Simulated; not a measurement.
Isolated molecules relaxed with PBE0-D4/def2-TZVP; ΔE leaves out vibrations. CBS: MP2 limit from def2 TZ/QZ plus the TZ coupled-cluster correction, frozen cores. This one scheme is used for every species. Functionals use def2-TZVPP. One conformer a species, not always the lowest.

Reaction (substitution at a C–O bond): `COCCS` + CH₃SH → `CSCCS` + CH₃OH

CCSD(T)/CBS gives -28.5 kJ/mol.

**Question.** Another level gave -22.5 kJ/mol. Which?
A. BLYP/def2-TZVPP
B. r2SCAN/def2-TZVPP
C. PBE-D4/def2-TZVPP
D. HF/def2-TZVPP

**Answer.** B. r2SCAN -22.5, BLYP -14.6, PBE-D4 -28.9, HF/def2-TZVPP -3.6 kJ/mol.

Largest T1 diagnostic among the species: 0.010.

In def2-TZVPP, CCSD(T) changes the Hartree–Fock value by −18.6 kJ/mol (the triples alone add −3.3 kJ/mol) and MP2 changes it by −27.9 kJ/mol. At CCSD(T), def2-SVP lies +22.4 kJ/mol from the extrapolated value and def2-TZVPP +6.3 kJ/mol. The D4 term adds −7.9 kJ/mol with B3LYP and −4.2 kJ/mol with PBE0; it sums over pairs of atoms, weighted by their polarisabilities, and B3LYP, whose exchange is more repulsive, gets the larger term.

CCSD(T)/CBS has its own doubt, a few kJ/mol and more with outer-core shells, so smaller differences from it don't rank the levels.

B3LYP here is the variant with VWN-RPA as its local correlation; programs differ in this.

Wall times of runs on species here (6 to 13 atoms): PBE-D4/def2-TZVPP single point (4 runs), 0.4 to 2 s each; CCSD(T)/def2-SVP single point (4 runs), 0.2 to 4 s each; PBE0-D4/def2-TZVP relaxation (4 runs), 2.7 to 18 s each; PBE0-D4/def2-TZVP vibrational analysis (4 runs), 7.5 s to 2.2 min each. They ran on 2 to 4 threads of AMD EPYC 9R45 or Intel Xeon 6975P-C (where recorded). Some hosts were shared, and the program was a development build.
